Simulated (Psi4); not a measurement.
# CH2O (SMILES [CH2][O]): UCCSD(T)/pcseg-1 (density fitting)

What is the vertical ionisation energy of CH2O at UCCSD(T)/pcseg-1 (density fitting)? 

The results are computed with Psi4 1.11.

2 further runs of the same task are left out: 1 that didn't finish, 1 set aside as unsound or not needed.

### Step 1. The system as given

CH2O has 4 atoms, charge 0, and is taken as a triplet. SMILES: `[CH2][O]`. Geometry: relaxed at GFN2-xTB.

Bond lengths: C1–O2 1.274 Å, C1–H3 1.103 Å, C1–H4 1.103 Å. Angles: O2–C1–H3 116.8°, O2–C1–H4 116.8°, H3–C1–H4 107.0°.

### Step 2. A single-point energy at UCCSD(T)/pcseg-1 (density fitting)

File job.dat:

```
memory 1600 MB

molecule geom {
  0 3
  C
  O 1 R2
  H 1 R3 2 A3
  H 1 R4 3 A4 2 D4

  R2 = 1.274269
  R3 = 1.103017
  A3 = 116.77726
  R4 = 1.102987
  A4 = 106.97411
  D4 = 132.99172
  symmetry c1
  no_reorient
  no_com
}

set globals {
  reference   uhf
  scf_type    df
  freeze_core true
}

energy('ccsd(t)/pcseg-1')
```

Launch:

```
$ psi4 -i job.dat -o job.out -n 1
```

job.out:

```text
[...]
  Running in c1 symmetry.
[...]
  Nuclear repulsion =   30.166843891516287
[...]
  Multiplicity = 3
[...]
  Nalpha       = 9
  Nbeta        = 7
[...]
    Number of basis functions: 38
[...]
   @DF-UHF iter   1:  -113.66454664479889   -7.04301e-01   7.51233e-03 DIIS/ADIIS
[...]
   @DF-UHF iter  15:  -113.75990910304169   -4.12115e-13   4.68254e-09 DIIS
[...]
   @S^2 Observed:                2.013890725E+00
[...]
    Orbital Energies [Eh]
    ---------------------
    Alpha Occupied:
       1A    -20.644603     2A    -11.281996     3A     -1.487286
       4A     -0.921200     5A     -0.750746     6A     -0.700143
       7A     -0.663098     8A     -0.530040     9A     -0.359084
    Alpha Virtual:
      10A      0.167643    11A      0.223393    12A      0.300481
      13A      0.575794    14A      0.596762    15A      0.759368
      16A      0.812970    17A      0.813083    18A      0.925997
      19A      1.002226    20A      1.075758    21A      1.090459
      22A      1.623926    23A      1.667098    24A      1.804011
      25A      2.035327    26A      2.104315    27A      2.174497
[...]
  @DF-UHF Final Energy:  -113.75990910304169
   => Energetics <=
    Nuclear Repulsion Energy =             30.1668438915162866
    One-Electron Energy =                -214.7534876378668969
    Two-Electron Energy =                  70.8267346433089102
    Total Energy =                       -113.7599091030416929
  UHF NO Occupations:
  HONO-2 :    7  A 1.9968712
  HONO-1 :    8  A 1.0000000
[...]
 Multipole Moments:
 ------------------------------------------------------------------------------------
     Multipole            Electronic (a.u.)      Nuclear  (a.u.)        Total (a.u.)
 ------------------------------------------------------------------------------------
 L = 1.  Multiply by 2.5417464519 to convert [e a0] to [Debye]
 Dipole X            :          0.3939012           -0.6746750           -0.2807738
 Dipole Y            :         -0.1905718            0.3262820            0.1357101
 Dipole Z            :          1.5996196           -2.1396797           -0.5400602
 Magnitude           :                                                    0.6236314
[...]
      * MP2 total energy                      = -114.023641901835362
[...]
      * CCSD total energy                     = -114.052822353189015
[...]
      * CCSD(T) total energy                     = -114.059755023107428
[...]
```

It took 3 s on 1 thread of INTEL XEON PLATINUM 8581C at 2.30GHz (Emerald Rapids), shared host; peak memory 0.2 GiB.

### Step 3. The doublet cation at the same level

File ch2o.inp:

```
memory 1.6 GB

molecule m {
  1 2
  C      0.10121373    -0.06232317    -0.40910681
  O      1.83518863     1.27273054     0.59564167
  H     -1.79898148     0.78835594    -0.51073628
  H     -0.13742088    -1.99876332     0.32420141
  units bohr
  symmetry c1
  no_reorient
  no_com
}

set globals {
  reference uhf
  scf_type df
  freeze_core true
}

energy("ccsd(t)/pcseg-1")
print_variables()
```

Launch:

```
$ psi4 -i ch2o.inp -o ch2o.out -n 1
```

ch2o.out:

```text
[...]
  Running in c1 symmetry.
[...]
  Nuclear repulsion =   30.166844006891012
[...]
  Multiplicity = 2
[...]
  Nalpha       = 8
  Nbeta        = 7
[...]
    Number of basis functions: 38
[...]
   @DF-UHF iter   1:  -113.33008734457837   -3.69841e-01   8.92610e-03 ADIIS/DIIS
[...]
   @DF-UHF iter  19:  -113.45234987297657   -3.55271e-13   2.80154e-09 DIIS
[...]
   @S^2 Observed:                8.375962613E-01
[...]
    Orbital Energies [Eh]
    ---------------------
    Alpha Occupied:
       1A    -21.049921     2A    -11.696242     3A     -1.858894
       4A     -1.244168     5A     -1.115673     6A     -1.049252
       7A     -0.985537     8A     -0.882834
    Alpha Virtual:
       9A     -0.251402    10A     -0.069872    11A     -0.017033
      12A      0.019514    13A      0.303480    14A      0.328967
      15A      0.449154    16A      0.463104    17A      0.491102
      18A      0.622516    19A      0.696825    20A      0.763077
      21A      0.779974    22A      1.287521    23A      1.329921
      24A      1.472586    25A      1.701335    26A      1.754296
[...]
  @DF-UHF Final Energy:  -113.45234987297657
   => Energetics <=
    Nuclear Repulsion Energy =             30.1668440068910115
    One-Electron Energy =                -208.9012087361047634
    Two-Electron Energy =                  65.2820148562371827
    Total Energy =                       -113.4523498729765691
  UHF NO Occupations:
  HONO-2 :    6  A 1.9968989
  HONO-1 :    7  A 1.9618941
[...]
 Multipole Moments:
 ------------------------------------------------------------------------------------
     Multipole            Electronic (a.u.)      Nuclear  (a.u.)        Total (a.u.)
 ------------------------------------------------------------------------------------
 L = 1.  Multiply by 2.5417464519 to convert [e a0] to [Debye]
 Dipole X            :        -13.5264348           13.3523891           -0.1740457
 Dipole Y            :         -8.7744994            8.5974979           -0.1770015
 Dipole Z            :         -2.3681214            2.1239576           -0.2441638
 Magnitude           :                                                    0.3481916
[...]
      * MP2 total energy                      = -113.717583271823571
[...]
      * CCSD total energy                     = -113.750232579502367
[...]
      * CCSD(T) total energy                     = -113.760213730836966
[...]
```

Wall time 3.3 s (1 thread of INTEL XEON PLATINUM 8581C at 2.30GHz (Emerald Rapids), shared host); peak memory 0.2 GiB.

### Step 4. What came out

At UCCSD(T)/pcseg-1 (density fitting), 2 core orbitals frozen:

| quantity | value |
| --- | --- |
| triplet CH2O: total energy | -114.05976 Eh |
| triplet CH2O: HOMO energy (Hartree–Fock orbitals) (highest over α and β) | -9.77 eV |
| triplet CH2O: LUMO energy (Hartree–Fock orbitals) (lowest over α and β) | 2.00 eV |
| triplet CH2O: correlation energy (2 core orbitals frozen) | -299.8 mEh |
| triplet CH2O: (T) correction | -6.93 mEh |
| triplet CH2O: ⟨S²⟩ of the reference determinant | 2.014 |
| triplet CH2O: T1 diagnostic | 0.043 |
| doublet cation: total energy | -113.76021 Eh |
| doublet cation: HOMO energy (Hartree–Fock orbitals) (highest over α and β) | -23.93 eV |
| doublet cation: LUMO energy (Hartree–Fock orbitals) (lowest over α and β) | -7.08 eV |
| doublet cation: correlation energy (2 core orbitals frozen) | -307.8 mEh |
| doublet cation: (T) correction | -9.98 mEh |
| doublet cation: ⟨S²⟩ of the reference determinant | 0.838 |
| doublet cation: T1 diagnostic | 0.064 |
| vertical ionisation energy (to the doublet cation) | 8.151 eV |

The vertical ionisation energy comes to 8.15 eV (786 kJ/mol). The triples (triplet CH2O) make up 2.3 % of the correlation energy. The T1 diagnostic (doublet cation) of 0.064 is above the customary mark for such species, so a single reference may not serve. The triples (doublet cation) make up 3.2 % of the correlation energy.
